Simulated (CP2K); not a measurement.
**C2H6Si (SMILES C[Si]C) at 4 levels**

Wanted: a comparison of 4 runs (B3LYP/6-31G*, AM1, PM3, PM6) of C2H6Si. 

The results are computed with CP2K 2026.2.

1 further run of the same task is left out (set aside as unsound or not needed). Runs told in other sessions of the task aren't counted.

## 1. The system as given

C2H6Si has 9 atoms, charge 0, and is taken as a singlet. As SMILES, `C[Si]C`. The C3–H9 distance was set to 1.432 Å, away from the relaxed value.

Bond lengths: C1–Si2 1.896 Å, Si2–C3 1.896 Å, C1–H4 1.102 Å, C1–H5 1.091 Å, C1–H6 1.095 Å, C3–H7 1.095 Å, C3–H8 1.091 Å. Angles: C1–Si2–C3 97.8°, Si2–C1–H4 105.3°, Si2–C1–H5 113.7°, Si2–C1–H6 114.0°, Si2–C3–H7 113.9°, Si2–C3–H8 113.7°, H4–C1–H5 107.1°, H4–C1–H6 106.4°, H5–C1–H6 109.8°, H7–C3–H8 109.8°. A long bond or contact: C3–H9 1.432 Å.

## 2. The energy at B3LYP/6-31G(d) (spherical functions) (run 1)

job.inp

```
&GLOBAL
  PROJECT_NAME job
  RUN_TYPE ENERGY
  PRINT_LEVEL MEDIUM
&END GLOBAL

&FORCE_EVAL
  METHOD QS
  &DFT
    BASIS_SET_FILE_NAME ./6_31gs.basis
    POTENTIAL_FILE_NAME POTENTIAL
    CHARGE 0
    MULTIPLICITY 1
    # Quickstep
    &QS
      METHOD GAPW
      EPS_DEFAULT 1.0E-10
    &END QS
    # plane-wave cutoff in Ry
    &MGRID
      CUTOFF 280
      REL_CUTOFF 50
      NGRIDS 4
    &END MGRID
    &POISSON
      PERIODIC NONE
      POISSON_SOLVER MULTIPOLE
    &END POISSON
    # self-consistent field
    &SCF
      SCF_GUESS ATOMIC
      EPS_SCF 1.0E-07
      MAX_SCF 100
      ADDED_MOS 3
      &DIAGONALIZATION
        ALGORITHM STANDARD
      &END DIAGONALIZATION
      &MIXING
        METHOD DIRECT_P_MIXING
        ALPHA 0.4
      &END MIXING
    &END SCF
    &XC
      &XC_FUNCTIONAL
        &HYB_GGA_XC_B3LYP
        &END HYB_GGA_XC_B3LYP
      &END XC_FUNCTIONAL
      &HF
        FRACTION 0.2
        &SCREENING
          EPS_SCHWARZ 1.0E-10
          SCREEN_ON_INITIAL_P F
        &END SCREENING
        &INTERACTION_POTENTIAL
          POTENTIAL_TYPE COULOMB
        &END INTERACTION_POTENTIAL
        &MEMORY
          MAX_MEMORY 1050
        &END MEMORY
      &END HF
    &END XC
    # extra output
    &PRINT
      &MOMENTS
        PERIODIC F
        REFERENCE COM
        MAX_MOMENT 1
      &END MOMENTS
      &MO ON
        ENERGIES T
        OCCUPATION_NUMBERS T
        NDIGITS 6
        &EACH
          QS_SCF 0
        &END EACH
        ADD_LAST NUMERIC
      &END MO
      &LOWDIN ON
      &END LOWDIN
      &HIRSHFELD OFF
      &END HIRSHFELD
    &END PRINT
  &END DFT
  # structure
  &SUBSYS
    &CELL
      ABC [angstrom] 9.6 10.9 10.2
      PERIODIC NONE
    &END CELL
    &COORD
      C     -0.655451     0.845610    -1.033597
      Si     0.768749    -0.401390    -1.141097
      C      0.473849    -1.271090     0.517703
      H     -1.558751     0.278710    -1.310497
      H     -0.567751     1.673310    -1.739297
      H     -0.831551     1.235010    -0.025697
      H     -0.583651    -1.394690     0.772703
      H      0.989849    -2.228290     0.609003
      H      1.028800    -0.397000     1.507100
    &END COORD
    &TOPOLOGY
      &CENTER_COORDINATES
      &END CENTER_COORDINATES
    &END TOPOLOGY
    &KIND C
      BASIS_SET 6-31Gs
      POTENTIAL ALL
      LEBEDEV_GRID 194
      RADIAL_GRID 100
    &END KIND
    &KIND Si
      BASIS_SET 6-31Gs
      POTENTIAL ALL
      LEBEDEV_GRID 194
      RADIAL_GRID 100
    &END KIND
    &KIND H
      BASIS_SET 6-31Gs
      POTENTIAL ALL
      LEBEDEV_GRID 194
      RADIAL_GRID 100
    &END KIND
  &END SUBSYS
&END FORCE_EVAL
```

Run with:

```sh
$ OMP_NUM_THREADS=1 cp2k.psmp -i job.inp > job.out 2>&1
```

Standard output:

```text
CP2K| version string:                                       CP2K version 2026.2
[...]
 GLOBAL| Method name                                                        CP2K
[...]
 GLOBAL| Run type                                                         ENERGY
[...]
 DFT| Spin restricted Kohn-Sham (RKS) calculation                            RKS
 DFT| Multiplicity                                                             1
[...]
 DFT| Charge                                                                   0
[...]
 FUNCTIONAL| HYB_GGA_XC_B3LYP:
[...]
 QS| Method:                                                                GAPW
[...]
 QS| Density cutoff [a.u.]:                                                140.0
[...]
 QS| Relative density cutoff [a.u.]:                                        25.0
[...]
                             - Atoms:                                          9
[...]
                             - Spherical basis functions:                     58
[...]
 Number of electrons:                                                         32
[...]
     1 P_Mix/Diag. 0.40E+00    3.7     0.45522206      -369.3930920734 -3.69E+02
[...]
    14 DIIS/Diag.  0.97E-07    1.6     0.00000005      -369.2317598472 -5.68E-14
  *** SCF run converged in    14 steps ***
[...]
  Overlap energy of the core charge distribution:               0.00000390441663
  Self energy of the core charge distribution:               -192.34874423604634
  Core Hamiltonian energy:                                   -173.65363157624972
  Hartree energy:                                              61.52525752479314
  Exchange-correlation energy:                                 -9.45387176912497
  Hartree-Fock Exchange energy:                                -6.54681141700752
[...]
  Dipole moment [Debye]
    X= -0.1198058E+01 Y=  0.1052077E+00 Z=  0.9794541E+00  Total=      1.5510454
 ENERGY| Total FORCE_EVAL ( QS ) energy [hartree]           -369.231759847203421
[...]
```

Run time: 25 s. Hardware: 1 thread of Arm Neoverse V1, shared host; peak memory 0.63 GiB.

## 3. The energy at AM1 (run 2)

qs.inp

```
&GLOBAL
    PROJECT_NAME qs
    RUN_TYPE ENERGY
    PRINT_LEVEL MEDIUM
&END GLOBAL

&FORCE_EVAL
    METHOD QS
    &DFT
        CHARGE 0
        MULTIPLICITY 1
        &QS
            METHOD AM1
            EPS_DEFAULT 1.0E-10
            &SE
                &COULOMB
                    CUTOFF [angstrom] 50
                    RC_RANGE [angstrom] 0
                &END COULOMB
                &EXCHANGE
                    CUTOFF [angstrom] 50
                    RC_RANGE [angstrom] 0
                &END EXCHANGE
            &END SE
        &END QS
        &POISSON
            PERIODIC NONE
            POISSON_SOLVER ANALYTIC
        &END POISSON
        &SCF
            SCF_GUESS ATOMIC
            EPS_SCF 1.0E-06
            MAX_SCF 150
            ADDED_MOS 2
            &DIAGONALIZATION
                ALGORITHM STANDARD
            &END DIAGONALIZATION
            &MIXING
                METHOD DIRECT_P_MIXING
                ALPHA 0.4
            &END MIXING
        &END SCF
        &PRINT
            &MOMENTS
                PERIODIC F
                REFERENCE COM
                MAX_MOMENT 1
            &END MOMENTS
            &MO ON
                ENERGIES T
                OCCUPATION_NUMBERS T
                NDIGITS 6
                &EACH
                    QS_SCF 0
                &END EACH
                ADD_LAST NUMERIC
            &END MO
            &HIRSHFELD OFF
            &END HIRSHFELD
        &END PRINT
    &END DFT
    &SUBSYS
        &CELL
            ABC [angstrom] 18.6 19.9 19.2
            PERIODIC NONE
        &END CELL
        &COORD
            C     -0.655451     0.845610    -1.033597
            Si     0.768749    -0.401390    -1.141097
            C      0.473849    -1.271090     0.517703
            H     -1.558751     0.278710    -1.310497
            H     -0.567751     1.673310    -1.739297
            H     -0.831551     1.235010    -0.025697
            H     -0.583651    -1.394690     0.772703
            H      0.989849    -2.228290     0.609003
            H      1.028800    -0.397000     1.507100
        &END COORD
        &TOPOLOGY
            &CENTER_COORDINATES
            &END CENTER_COORDINATES
        &END TOPOLOGY
    &END SUBSYS
&END FORCE_EVAL
```

Run with:

```sh
$ OMP_NUM_THREADS=1 cp2k.psmp qs.inp > qs.out
```

Standard output:

```text
CP2K| version string:                                       CP2K version 2026.2
[...]
 GLOBAL| Method name                                                        CP2K
[...]
 GLOBAL| Run type                                                         ENERGY
[...]
                             - Atoms:                                          9
[...]
                             - Spherical basis functions:                     18
[...]
 Number of electrons:                                                         18
[...]
     1 P_Mix/Diag. 0.40E+00    0.0     0.80650618       -10.7648154384 -1.08E+01
[...]
    18 DIIS/Diag.  0.14E-06    0.0     0.00000048       -15.4287325334 -1.72E-11
  *** SCF run converged in    18 steps ***
  Core-core repulsion energy [eV]:                            809.77478408779962
  Core Hamiltonian energy [eV]:                              -638.31621701534050
  Two-electron integral energy [eV]:                        -1182.59146091936441
  Electronic energy [eV]:                                   -1229.61194747502282
  Total energy [eV]:                                         -419.83716338722314
  Atomic reference energy [eV]:                               422.08924753922054
  Heat of formation [kcal/mol]:                                51.93429842334250
[...]
 SE_DIPOLE| Moment [Debye]          0.90037098      -0.17663464      -1.01135976
 SE_DIPOLE| Derivative [a.u.]       0.00000000       0.00000000       0.00000000
 ENERGY| Total FORCE_EVAL ( QS ) energy [hartree]            -15.428732533427102
[...]
```

Wall time 0.28 s (1 thread of Arm Neoverse V1, shared host).

Run 3 isn't shown in full; the table further down has it.

## 4. A single-point energy at PM6 (run 4)

qs.inp

```
&FORCE_EVAL
 METHOD QS
 &DFT
  &QS
   METHOD PM6
   EPS_DEFAULT 1.0E-10
   &SE
    &COULOMB
     CUTOFF [angstrom] 50
     RC_RANGE [angstrom] 0
    &END
    &EXCHANGE
     CUTOFF [angstrom] 50
     RC_RANGE [angstrom] 0
    &END
   &END
  &END
  # cluster boundary conditions
  &POISSON
   PERIODIC NONE
   POISSON_SOLVER ANALYTIC
  &END
  # self-consistent field
  &SCF
   SCF_GUESS ATOMIC
   EPS_SCF 1.0E-06
   MAX_SCF 100
   ADDED_MOS 2
   &DIAGONALIZATION
    ALGORITHM STANDARD
   &END
   &MIXING
    METHOD DIRECT_P_MIXING
    ALPHA 0.4
   &END
  &END
  &PRINT
   &MOMENTS
    PERIODIC F
    REFERENCE COM
    MAX_MOMENT 1
   &END
   &MO ON
    ENERGIES T
    OCCUPATION_NUMBERS T
    NDIGITS 6
    &EACH
     QS_SCF 0
    &END
    ADD_LAST NUMERIC
   &END
   &HIRSHFELD OFF
   &END
  &END
 &END
 # atoms, cell and kinds
 &SUBSYS
  # box in angstrom
  &CELL
   ABC 12.6 13.9 13.2
   PERIODIC NONE
  &END
  &COORD
   C     -0.655451     0.845610    -1.033597
   Si     0.768749    -0.401390    -1.141097
   C      0.473849    -1.271090     0.517703
   H     -1.558751     0.278710    -1.310497
   H     -0.567751     1.673310    -1.739297
   H     -0.831551     1.235010    -0.025697
   H     -0.583651    -1.394690     0.772703
   H      0.989849    -2.228290     0.609003
   H      1.028800    -0.397000     1.507100
  &END
  &TOPOLOGY
   &CENTER_COORDINATES
   &END
  &END
 &END
&END

&GLOBAL
 PROJECT_NAME qs
 RUN_TYPE ENERGY
 PRINT_LEVEL MEDIUM
&END
```

Run with:

```sh
$ OMP_NUM_THREADS=1 cp2k.psmp -i qs.inp -o qs.out
```

Standard output:

```text
CP2K| version string:                                       CP2K version 2026.2
[...]
 GLOBAL| Method name                                                        CP2K
[...]
 GLOBAL| Run type                                                         ENERGY
[...]
                             - Atoms:                                          9
[...]
                             - Spherical basis functions:                     23
[...]
 Number of electrons:                                                         18
[...]
     1 P_Mix/Diag. 0.40E+00    0.0     0.89688142        -9.7214625516 -9.72E+00
[...]
    17 DIIS/Diag.  0.25E-06    0.0     0.00000062       -14.5785113164 -1.31E-11
  *** SCF run converged in    17 steps ***
  Core-core repulsion energy [eV]:                            790.31915750748033
  Core Hamiltonian energy [eV]:                              -629.44438961584910
  Two-electron integral energy [eV]:                        -1115.15247075651109
  Electronic energy [eV]:                                   -1187.02062499410454
  Total energy [eV]:                                         -396.70146748662438
  Atomic reference energy [eV]:                               399.39053103922043
  Heat of formation [kcal/mol]:                                62.01128359079910
[...]
 SE_DIPOLE| Moment [Debye]          0.84350605      -0.30373683      -1.35203368
 SE_DIPOLE| Derivative [a.u.]       0.00000000       0.00000000       0.00000000
 ENERGY| Total FORCE_EVAL ( QS ) energy [hartree]            -14.578511316360096
[...]
```

Run time: 0.29 s. Hardware: 1 thread of Arm Neoverse V1, shared host.

## 5. All runs side by side

```csv
run,level,scheme,SCF convergence threshold,energy (Eh),dipole moment (D),HOMO energy (eV),LUMO energy (eV),wall time
1,B3LYP/6-31G* (spherical functions),GAPW,1e-07,-369.231760,1.55,-5.63,-2.14,25 s
2,AM1,–,1e-06,-15.428733,1.37,-7.52,-0.86,0.28 s
3,PM3,–,1e-06,-14.683558,2.26,–,–,0.69 s
4,PM6,–,1e-06,-14.578511,1.62,-7.30,-1.07,0.29 s
```

## 6. Results

| quantity | value |
| --- | --- |
| run 4: total energy | -14.57851 Eh |
| run 4: dipole moment | 1.62 D |
| run 4: HOMO energy | -7.30 eV |
| run 4: LUMO energy | -1.07 eV |
| run 4: HOMO–LUMO gap | 6.23 eV |
| run 4: heat of formation | 62.0 kcal/mol |

**Reading.** The dipole moment (its size) runs from 1.37 D (AM1) to 2.26 D (PM3). Over runs 1, 2, 4 the HOMO–LUMO gap runs from 3.49 eV (B3LYP/6-31G*) to 6.66 eV (AM1). The two ends differ in method and basis and Hamiltonian. Force-field and semi-empirical energies have zeros of their own, so their totals don't compare. All runs together took 26 s, the longest 25 s.
